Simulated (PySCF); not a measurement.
Calculation: PBE0-D4/def2-TZVP // PBE0-D4/def2-SVP in PySCF 2.14.0. All species are isolated molecules in the gas phase. Delta-SCF ions had no search for a lower state. 

Reference species (SMILES): `N` (neutral, multiplicity 1).

The vertical ionisation energy (Delta-SCF) is 10.87 eV. The HOMO is -7.70 eV and the dipole moment is 1.79 D.

Changed species: `c1ccccn1` (free base pyridine; the reference has free base NH3).

**Question.** Predict the effect on the vertical ionisation energy (Delta-SCF), HOMO and dipole moment.

**Answer.** the vertical ionisation energy (Delta-SCF) falls by 1.39 eV, to 9.48 eV; the HOMO increases by 0.30 eV, to -7.40 eV; the dipole moment increases by 0.42 D, to 2.21 D.
